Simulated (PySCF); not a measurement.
Gas-phase reaction: 3 CHF2 + 5 CH = 2 C2HF3 + 2 C2H3 (vinyl)

Method: PySCF energies plus ideal-gas RRHO corrections (1 bar). † marks an energy on the PBE0/def2-TZVP geometry and frequencies; other levels use their own. Open shells (unrestricted): CHF2 (multiplicity 2), CH (multiplicity 2), C2H3 (vinyl) (multiplicity 2); the rest are closed-shell singlets. Spin-orbit splitting is ignored; it lowers the true energy and changes the entropy of CH. B3LYP is the form with VWN-RPA correlation. CHF2: computed as isolated molecules; such fragments, hydroxides, amides, oligomers or adducts are transient or little studied in the gas. Warning, spin contamination: CH (B3LYP/def2-TZVP†, BLYP/def2-TZVP†, M06-2X/def2-TZVP†, PBE/def2-SVP, PBE/def2-TZVP†, PBE0/def2-SVP†, PBE0/def2-TZVP, r2SCAN/def2-TZVP†, LDA/def2-TZVP†, ωB97M-V/def2-TZVP†, ωB97X-V/def2-TZVP†).

```csv
level,"ΔH°(298 K), kJ"
B3LYP/def2-TZVP†,-2601
BLYP/def2-TZVP†,-2603
M06-2X/def2-TZVP†,(withheld)
PBE/def2-SVP,-2849
PBE/def2-TZVP†,-2775
PBE0/def2-SVP†,(withheld)
PBE0/def2-TZVP,(withheld)
r2SCAN/def2-TZVP†,-2678
LDA/def2-TZVP†,-3172
ωB97M-V/def2-TZVP†,-2659
ωB97X-V/def2-TZVP†,(withheld)
```

### Question
Complete the blanks.

### Answer

- M06-2X/def2-TZVP†, ΔH°(298 K), kJ: -2671
- PBE0/def2-SVP†, ΔH°(298 K), kJ: -2764
- PBE0/def2-TZVP, ΔH°(298 K), kJ: -2702
- ωB97X-V/def2-TZVP†, ΔH°(298 K), kJ: -2630
